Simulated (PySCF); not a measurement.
Species: 2-pentyne, C5H8.
Numbering: `[CH3:1][C:2]#[C:3][CH2:4][CH3:5]` (hydrogens: H6, H7, H8 on C1; H9, H10 on C4; H11, H12, H13 on C5)

All values: B3LYP/def2-SVPD (PySCF, non-relativistic), on one gas-phase PBE0-D3(BJ)/def2-SVP geometry that isn't relaxed in the solvent. The solvent is an IEF-PCM continuum (cavity from Bondi-type radii × 1.2). Only the electrostatic response of the medium enters.

Gas phase at B3LYP/def2-SVPD: HOMO -6.88 eV, LUMO 0.39 eV, dipole 0.06 D.

Task: What does the continuum do to the energy, the frontier levels and the dipole at B3LYP/def2-SVPD in chloroform and dimethylsulfoxide?

Result: 
| solvent | ε | E(solvent) − E(gas) (kcal/mol) | polarisation term (kcal/mol) | distortion of the solute (kcal/mol) | HOMO (eV) | LUMO (eV) | dipole (D) |
| --- | --- | --- | --- | --- | --- | --- | --- |
| chloroform | 4.711 | -1.86 | -2.05 | 0.19 | -6.97 | 0.42 | 0.05 |
| dimethylsulfoxide | 46.83 | -2.62 | -3.00 | 0.38 | -7.03 | 0.40 | 0.04 |

The first energy column is the sum of the next two and covers electrostatics alone. The atom shares or the degeneracy of the LUMO differ from the gas phase in dimethylsulfoxide, so that column needn't follow one orbital. From chloroform to dimethylsulfoxide the lowering changes by a factor 1.41, Onsager's factor (ε − 1)/(2ε + 1) by 1.36 and ε itself by 9.9.

Task: How does the static polarisability (B3LYP/def2-SVPD, frozen core, with the continuum's full static response) change?

Result: 
| medium | isotropic (au) | principal values (au) | ⟨r²⟩ of the electrons (bohr²) |
| --- | --- | --- | --- |
| gas | 63.4 | 48.7, 52.0, 89.5 | 655.7 |
| chloroform | 76.8 | 60.2, 63.7, 106.4 | 654.6 |
| dimethylsulfoxide | 83.1 | 66.8, 69.9, 112.7 | 654.2 |

The isotropic value in dimethylsulfoxide is 1.31 times the gas-phase one; no cavity-field correction is applied. ⟨r²⟩ is taken about the centre of nuclear charge.

Time and hardware: 3 timed runs behind this (TDDFT B3LYP/def2-SVPD; inputs of 13 atoms) took 39 to 44 s of wall time each, on one thread (processor not recorded).
